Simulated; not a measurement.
Input file:

```yaml
crystal:
  periodic: [false, false, false]
  atoms:
    - {symbol: Ge, position_ang: [0.000000, 0.000000, 0.000000]}
    - {symbol: As, position_ang: [0.000000, 0.000000, 2.531100]}
basis:
  gaussian: {orbitals: cc-pVDZ}
magnetization: {spin_polarized: true, initial_magnetization: 1}
hamiltonian: {xc: {name: B3LYP}}
correlation: {method: ccsdt, electrons: outside_noble_gas, diis_vectors: 12}
accuracy: high
multiplicity: 3
```

```sh
$ dft run in.yaml --threads 1 --pin off --events-out ev --progress --plain --max-ram 2393MiB
```

Problem. How does this run end?

Solution. Refused. The input was made wrong on purpose (unknown input key), so the run isn't a sound calculation of what was asked.
```
Error: YAML parse error: error: line 12 column 1: unknown field `multiplicity`, expected one of crystal, accuracy, basis, kpoints, hamiltonian, magnetization, projection, total_charge, correlation, batch, efield, external_charges, scf, relax, neb, saddle, md, ramp, phonons, dielectric, real_time, elastic, magnetic_configurations, gw, evaluate, workflow, output, checkpoint, execution
  --> <input>:12:1
   |
10 | correlation: {method: ccsdt, electrons: outside_noble_gas, diis_v…
11 | accuracy: high
12 | multiplicity: 3
   | ^ unknown field `multiplicity`, expected one of crystal, accuracy, basis, kpoints, hamiltonian, magnetization, projection, total_charge, correlation, batch, efield, external_charges, scf, relax, neb, saddle, md, ramp, phonons, dielectric, real_time, elastic, magnetic_configurations, gw, evaluate, workflow, output, checkpoint, execution
```

Time and hardware: the CCSDT/cc-pVDZ run behind this (2 atoms in its input) lasted 0.03 s of wall time on one thread of Arm Neoverse V1. The host was shared, so the time is rough. The program was a development build.
